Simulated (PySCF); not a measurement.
# SiH3O (SMILES [O][SiH3]) at UMP2/STO-3G

Aim: the energy change on altering one bond length of SiH3O at UMP2/STO-3G, from 2 runs. 

The calculation is run with PySCF 2.14.0.

15 further runs of the same task are left out: 6 that didn't finish, 9 set aside as unsound or not needed.

**1. The system as given**

SiH3O has 5 atoms, charge 0, and is taken as a doublet. SMILES: `[O][SiH3]`. The coordinates come from a GFN2-xTB relaxation.

Bond lengths: O1–Si2 1.530 Å, Si2–H3 1.490 Å, Si2–H4 1.494 Å, Si2–H5 1.496 Å. Angles: O1–Si2–H3 115.3°, O1–Si2–H4 114.5°, O1–Si2–H5 114.3°, H3–Si2–H4 104.6°, H3–Si2–H5 104.2°, H4–Si2–H5 102.6°.

**2. A single-point energy at UMP2/STO-3G**

job.py

```python
from pyscf import gto, mp

mol = gto.M(
    atom='''
O   -1.416610   0.267850   0.690210
Si  -0.065850   0.007840   0.019870
H   -0.120650  -0.242400  -1.447490
H    0.685890  -1.159260   0.572930
H    0.917210   1.125960   0.164480
''',
    basis='sto-3g',
    verbose=3,
    spin=1,
    max_memory=1860,
)

mf = mol.UHF()
mf.conv_tol = 1e-10
mf.kernel()
if not mf.converged:
    mf = mf.newton().run(mf.mo_coeff, mf.mo_occ)

pt = mp.MP2(mf, frozen=6).run()
e_final = pt.e_tot
print('E(%s) = %.9f' % ('MP2', e_final))
```

Run with:

```bash
$ OMP_NUM_THREADS=1 python job.py
```

The program printed:

```text
converged SCF energy = -361.13090435388  <S^2> = 0.75558833  2S+1 = 2.0055805
E(UMP2) = -361.18448257035  E_corr = -0.0535782164699939
E(SCS-UMP2) = -361.191729022817  E_corr = -0.0608246689369662
E(MP2) = -361.184482570
```

Wall time 0.8 s (1 thread of Arm Neoverse V1, shared host); peak memory 0.12 GiB.

**3. The distorted shape, same level**

job.py

```python
from pyscf import gto, scf, mp

mol = gto.M(
    atom='''
O   -1.613224   0.044224   0.661288
Si  -0.262464  -0.215786  -0.009052
H   -0.317264  -0.466026  -1.476412
H    0.489276  -1.382886   0.544008
H    0.917210   1.125960   0.164480
''',
    verbose=4,
    max_memory=1860,
    spin=1,
    basis='sto-3g',
    charge=0,
)

mf = scf.UHF(mol)
mf.conv_tol = 1e-10
mf.kernel()
if not mf.converged:
    mf = mf.newton().run(mf.mo_coeff, mf.mo_occ)

pt = mp.MP2(mf, frozen=6).run()
etot = pt.e_tot
print('E(%s) = %.9f' % ('MP2', etot))
```

Run with:

```bash
$ OMP_NUM_THREADS=1 python job.py
```

The program printed:

```text
PySCF version 2.14.0

[INPUT] num. atoms = 5
[INPUT] num. electrons = 25
[INPUT] charge = 0
[INPUT] spin (= nelec alpha-beta = 2S) = 1
[INPUT] symmetry False subgroup None
[INPUT] Mole.unit = angstrom
[INPUT] Symbol           X                Y                Z      unit          X                Y                Z       unit  Magmom
[INPUT]  1 O     -1.613224000000   0.044224000000   0.661288000000 AA   -3.048551537575   0.083571248133   1.249653209461 Bohr   0.0
[INPUT]  2 Si    -0.262464000000  -0.215786000000  -0.009052000000 AA   -0.495985077558  -0.407776441515  -0.017105800880 Bohr   0.0
[INPUT]  3 H     -0.317264000000  -0.466026000000  -1.476412000000 AA   -0.599542069184  -0.880661506927  -2.790014327021 Bohr   0.0
[INPUT]  4 H      0.489276000000  -1.382886000000   0.544008000000 AA    0.924597639323  -2.613275801495   1.028026129572 Bohr   0.0
[INPUT]  5 H      0.917210000000   1.125960000000   0.164480000000 AA    1.733275698712   2.127756027215   0.310822152968 Bohr   0.0

nuclear repulsion = 58.2614189257033
number of shells = 11
number of NR pGTOs = 51
number of NR cGTOs = 17
basis = sto-3g
ecp = {}

******** <class 'pyscf.scf.uhf.UHF'> ********
method = UHF
initial guess = minao
damping factor = 0
level_shift factor = 0
DIIS = <class 'pyscf.scf.diis.CDIIS'>
diis_start_cycle = 1
diis_space = 8
diis_damp = 0
SCF conv_tol = 1e-10
SCF conv_tol_grad = None
SCF max_cycles = 50
direct_scf = True
direct_scf_tol = 1e-13
number electrons alpha = 13  beta = 12
Set gradient conv threshold to 1e-05
init E= -360.628736538051
[... the frontier-level lines of each cycle are left out ...]

cycle= 1 E= -360.724885618136  delta_E= -0.0961  |g|= 0.464  |ddm|= 1.76
cycle= 2 E= -360.831894830518  delta_E= -0.107  |g|= 0.56  |ddm|= 1.48
cycle= 3 E= -361.037094464566  delta_E= -0.205  |g|= 0.148  |ddm|= 0.684
cycle= 4 E= -361.078423840084  delta_E= -0.0413  |g|= 0.0512  |ddm|= 0.372
cycle= 5 E= -361.084962804152  delta_E= -0.00654  |g|= 0.0124  |ddm|= 0.193
cycle= 6 E= -361.085228010303  delta_E= -0.000265  |g|= 0.0117  |ddm|= 0.049
cycle= 7 E= -361.085586662823  delta_E= -0.000359  |g|= 0.00548  |ddm|= 0.0437
cycle= 8 E= -361.08572378018  delta_E= -0.000137  |g|= 0.00434  |ddm|= 0.0418
cycle= 9 E= -361.085788663954  delta_E= -6.49e-05  |g|= 0.00113  |ddm|= 0.0253
cycle= 10 E= -361.08579699142  delta_E= -8.33e-06  |g|= 0.000471  |ddm|= 0.014
cycle= 11 E= -361.08579776654  delta_E= -7.75e-07  |g|= 0.000292  |ddm|= 0.00187
cycle= 12 E= -361.085798288606  delta_E= -5.22e-07  |g|= 0.00017  |ddm|= 0.00197
cycle= 13 E= -361.085798436045  delta_E= -1.47e-07  |g|= 5.07e-05  |ddm|= 0.00122
cycle= 14 E= -361.085798449742  delta_E= -1.37e-08  |g|= 1.29e-05  |ddm|= 0.000447
cycle= 15 E= -361.085798450155  delta_E= -4.13e-10  |g|= 7.55e-06  |ddm|= 4.57e-05
cycle= 16 E= -361.085798450393  delta_E= -2.38e-10  |g|= 4.53e-06  |ddm|= 3.87e-05
cycle= 17 E= -361.085798450498  delta_E= -1.05e-10  |g|= 4.21e-06  |ddm|= 1.98e-05
cycle= 18 E= -361.085798450576  delta_E= -7.81e-11  |g|= 4.18e-06  |ddm|= 1.36e-05
Extra cycle  E= -361.085798450626  delta_E= -4.97e-11  |g|= 4.16e-06  |ddm|= 8.65e-06
converged SCF energy = -361.085798450626  <S^2> = 0.78929229  2S+1 = 2.0389137

******** <class 'pyscf.mp.ump2.UMP2'> ********
nocc = (np.int64(7), np.int64(6)), nmo = (11, 11)
frozen orbitals 6
E(UMP2) = -361.145319864218  E_corr = -0.0595214135920004
E(SCS-UMP2) = -361.153139307785  E_corr = -0.0673408571585742
E_corr(same-spin) = -0.00471327594441501
E_corr(oppo-spin) = -0.0548081376475854
E(MP2) = -361.145319864
```

Run time: 0.8 s. Hardware: 1 thread of Arm Neoverse V1, shared host; peak memory 0.12 GiB.

**4. Outcome**

At UMP2/STO-3G, 6 core orbitals frozen:

```
                                                                   quantity          value
                                                  first shape: total energy  -361.18448 Eh
                          first shape: dipole moment (Hartree–Fock density)         0.52 D
    first shape: HOMO energy (Hartree–Fock orbitals) (highest over α and β)       -9.13 eV
     first shape: LUMO energy (Hartree–Fock orbitals) (lowest over α and β)        7.54 eV
                   first shape: correlation energy (6 core orbitals frozen)      -53.6 mEh
                             first shape: ⟨S²⟩ of the reference determinant          0.756
                                              distorted shape: total energy  -361.14532 Eh
                      distorted shape: dipole moment (Hartree–Fock density)         0.50 D
distorted shape: HOMO energy (Hartree–Fock orbitals) (highest over α and β)       -9.16 eV
 distorted shape: LUMO energy (Hartree–Fock orbitals) (lowest over α and β)        6.90 eV
               distorted shape: correlation energy (6 core orbitals frozen)      -59.5 mEh
                         distorted shape: ⟨S²⟩ of the reference determinant          0.789
         energy change with the Si2–H5 bond stretched from 1.496 to 1.795 Å       1.066 eV
```

What this shows: With the Si2–H5 bond stretched from 1.496 to 1.795 Å the energy rises by 1.07 eV (103 kJ/mol). The first shape isn't relaxed at this level, so the change isn't measured from a minimum. The minimal basis adds a large error of its own. Mulliken charges (first shape) of the mean-field density run from -0.35 on O1 to +0.84 on Si2; they depend strongly on the basis. Mulliken charges (distorted shape) of the mean-field density run from -0.34 on O1 to +0.81 on Si2; they depend strongly on the basis.
